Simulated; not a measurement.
Gas-phase electronic energies from the program, PBE0-D4/def2-TZVP geometries. CBS: MP2 limit from def2 TZ/QZ plus the TZ coupled-cluster correction, frozen cores. This one scheme is used for every species. DFT in def2-TZVPP. B3LYP here is the variant with VWN-RPA as its local correlation; programs differ in this. HSE06 is defined as in plane-wave codes.

Reaction (substitution at a C–Cl bond): `CC(C)(F)Cl` + H–F → `CC(C)(F)F` + HCl

```tsv
level	ΔE (kJ/mol)	difference from CCSD(T)/CBS
LDA (SPW92)	-20.3	-9.8
PBE-D4	-14.8	-4.3
revPBE-D4	-9.2	1.3
BLYP-D4	-16.8	-6.3
r2SCAN-D4	-22.4	-11.9
B97M-V	-27.0	-16.5
PBE0-D4	-17.1	-6.6
B3LYP-D4	-20.2	-9.7
r2SCANh-D4	-22.3	-11.8
r2SCAN0-D4	-22.2	-11.7
HSE06-D4	-17.0	-6.5
BHLYP-D4	-25.3	-14.8
ωB97X-V	-24.2	-13.7
ωB97M-V	-21.6	-11.1
B2PLYP	-21.2	-10.7
PBE	-19.3	-8.8
revPBE	-20.0	-9.5
BLYP	-26.6	-16.1
PBE0	-21.0	-10.5
B3LYP	-27.7	-17.2
r2SCANh	-23.4	-12.9
HSE06	-20.7	-10.2
BHLYP	-31.5	-21.0
CAM-B3LYP	-31.8	-21.3
LC-ωPBE	-26.7	-16.2
RPA@PBE/def2-TZVPP	-19.9	-9.4
HF/def2-SVP	-56.5	-46.0
MP2/def2-SVP	-28.5	-18.0
CCSD/def2-SVP	-39.2	-28.7
CCSD(T)/def2-SVP	-36.8	-26.3
HF/def2-TZVPP	-40.8	-30.3
MP2/def2-TZVPP	-6.3	4.2
SCS-MP2/def2-TZVPP	-13.5	-3.0
CCSD/def2-TZVPP	-21.7	-11.2
CCSD(T)/def2-TZVPP	-17.5	-7.0
HF/def2-QZVPP	-40.5	-30.0
MP2/def2-QZVPP	-2.2	8.3
SCS-MP2/def2-QZVPP	-9.5	1.0
MP2/CBS(def2)	0.7	11.2
CCSD/CBS(def2)	-14.7	-4.2
CCSD(T)/CBS	-10.5	0
```

(1) What do rigid-rotor, harmonic-oscillator terms from PBE0-D4/def2-TZVP frequencies (298.15 K, 1 bar) make of the CCSD(T)/CBS value? (Best estimate.)

Largest T1 diagnostic among the species: 0.011.

Results:

(1) The calculation gave: ΔZPE = -3.1 kJ/mol, ΔH = -14.4 kJ/mol, ΔS = -3 J/(mol·K), ΔG = -13.6 kJ/mol.

At CCSD(T), def2-SVP lies −26.3 kJ/mol from the extrapolated value and def2-TZVPP −7.0 kJ/mol. The D4 term adds +7.5 kJ/mol with B3LYP and +3.9 kJ/mol with PBE0; it sums over pairs of atoms, weighted by their polarisabilities, and B3LYP, whose exchange is more repulsive, gets the larger term.

CCSD(T)/CBS has its own doubt, a few kJ/mol and more with outer-core shells, so smaller differences from it don't rank the levels.

Wall times of runs on species here (2 to 11 atoms): BLYP-D4/def2-TZVPP single point (4 runs), 0.15 to 2 s each; PBE0-D4/def2-TZVPP single point (4 runs), 0.15 to 2.9 s each; r2SCAN0-D4/def2-TZVPP single point (4 runs), 0.45 to 5 s each; CCSD(T)/def2-SVP single point (4 runs), 0.1 to 5.5 s each; wB97M-V/def2-TZVPP single point (4 runs), 0.55 to 11 s each; CCSD(T)/def2-TZVPP single point (4 runs), 0.25 s to 2.8 min each. They ran on 2 to 4 threads of Arm Neoverse V1 or Arm Neoverse V2 (where recorded). Some hosts were shared, and the program was a development build.
